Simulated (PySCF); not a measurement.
Compound: C4H10N (doublet state).
Cartesian coordinates in Å at the GFN2-xTB level; atoms count from 1:
```
atom  x, y, z in Å
C1     0.7840   -0.2813    1.2671
C2    -0.0030    0.0316    0.0534
C3    -0.8914   -1.1423   -0.3624
C4     0.8952    0.4671   -1.1050
N5    -0.9056    1.1676    0.3604
H6     0.3386   -0.8521    2.0609
H7     1.6746    0.2759    1.4913
H8    -1.4969   -1.4747    0.4780
H9    -1.5537   -0.8316   -1.1657
H10   -0.2816   -1.9750   -0.7015
H11    0.2853    0.7438   -1.9604
H12    1.4968    1.3260   -0.8159
H13    1.5620   -0.3429   -1.3877
H14   -1.5396    0.9182    1.1124
H15   -0.3691    1.9777    0.6532
```

The hyperfine couplings belong to this conformer and change with its torsions.

Identity: `C(C)(C)([CH2])N` [radical].

Theory: UKS B3LYP, pcH-1 on C H N, non-relativistic, mean-field spin-orbit, GIAO in PySCF. The structure is a single GFN2-xTB conformer in the gas phase; no vibrational or solvent corrections. A GFN2-xTB geometry isn't a minimum of the functional, and hyperfine couplings can be far from their values at a DFT geometry. The SCF solution wasn't tested for stability.

Principal values of hyperfine tensors in MHz (contact and dipolar terms together), for some of the nuclei:

| atom | isotope | A1 | A2 | A3 |
| --- | --- | --- | --- | --- |
| C1 | 13C | 11.33 | 11.79 | 246.21 |
| H6 | 1H | -94.95 | -57.84 | -19.18 |
| C2 | 13C | -28.44 | -28.22 | -24.48 |
| H14 | 1H | -19.28 | -9.75 | 6.78 |
| H15 | 1H | -19.30 | -9.56 | 6.97 |
| C3 | 13C | 4.50 | 5.10 | 9.19 |
| H9 | 1H | 3.38 | 4.29 | 8.69 |
| C4 | 13C | 2.44 | 3.17 | 6.66 |

Question: Split each tensor into its isotropic and traceless parts, and turn a_iso into mT with g = 2.0024.

Answer: a_iso = (A1 + A2 + A3)/3, Ti = Ai − a_iso; 1 mT corresponds to 28.026 MHz.

```csv
atom,a_iso (MHz),a_iso (mT),T1,T2,T3
C1,89.78,3.203,-78.44,-77.99,156.43
H6,-57.32,-2.045,-37.63,-0.52,38.14
C2,-27.05,-0.965,-1.40,-1.17,2.57
H14,-7.42,-0.265,-11.86,-2.34,14.20
H15,-7.30,-0.260,-12.00,-2.26,14.27
C3,6.26,0.224,-1.76,-1.16,2.92
H9,5.46,0.195,-2.07,-1.16,3.24
C4,4.09,0.146,-1.65,-0.92,2.57
```

Question: What spin density at the nucleus of H6 lies behind its contact coupling (g_N = 5.58569)?

Answer: a_FC = 800.24 MHz bohr³ × g_N × ρ(0)/(2S). With a_FC = -57.32 MHz and 2S = 1, ρ(0) = -0.01282 bohr⁻³. In magnitude that is 4.0 % of the 1/π = 0.318 of a free hydrogen atom.

Question: H7 (1H, g_N = 5.58569) isn't in the table. Its spin density at the nucleus is -0.01291 bohr⁻³. What is its contact coupling?

Answer: By the same relation, a_FC = -57.7 MHz. Its full tensor has the principal values -95.43, -58.12, -19.57 MHz.

Question: Name the largest traceless tensor T of the table and describe it.

Answer: C1: -78.4, -78.0, 156.4 MHz, axial, in the ratio −1:−1:+2, the form that spin in one p orbital centred on that nucleus gives.

Question: In a single crystal, with the field along each principal axis of the tensor of H6 in turn, what first-order splitting does this nucleus give (isotropic g, quadrupole terms neglected)?

Answer: 2 lines (I = 1/2), spaced by |A_i|/(g × 13.996): 3.39, 2.06, 0.68 mT along the axes of A1, A2 and A3.

Run time: the PySCF run behind this (15 atoms in its input) took 30 s (wall time) on one thread of Intel Xeon Platinum 8488C, with a peak memory of 0.93 GiB. The host was shared with other jobs.
